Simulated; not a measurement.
Reactions of C$_{3}$H$_{6}$OS, SMILES `C=C(O)CS`.

Computed with an electronic-structure code on PBE0-D4/def2-TZVP structures; ΔE is electronic, products minus reactants. CCSD(T)/CBS is the MP2 limit (def2-TZVPP, def2-QZVPP) plus CCSD(T) − MP2 in def2-TZVPP, frozen cores. This one scheme is used for every species. DFT in def2-TZVPP. B3LYP here is the variant with VWN-RPA as its local correlation; programs differ in this. One conformer a species, not always the lowest.

```csv
reaction,B3LYP-D4 (kcal/mol),CCSD(T)/CBS(def2) (kcal/mol)
`C=C(O)CS` → `C/C(S)=C/O`,-0.2,0.0
`C=C(O)CS` → `C=C(S)OC`,10.2,11.9
`C=C(O)CS` → `CCC(=O)S`,-19.0,-17.2
`C=C(O)CS` + H₂ → `C=CCS` + H₂O,-14.4,-17.1
`C=C(O)CS` + H₂ → `C=C(C)O` + H₂S,-17.8,-17.7
```

Largest T1 diagnostic: 0.014, for `CCC(=O)S`.

Wall times of runs on species here: CCSD(T)/def2-TZVPP single point (9 runs), 0.1 s to 2.4 min each. They ran on 2 to 4 threads of various AMD EPYC and Arm Neoverse processors (where recorded). Some shared hosts; development build.
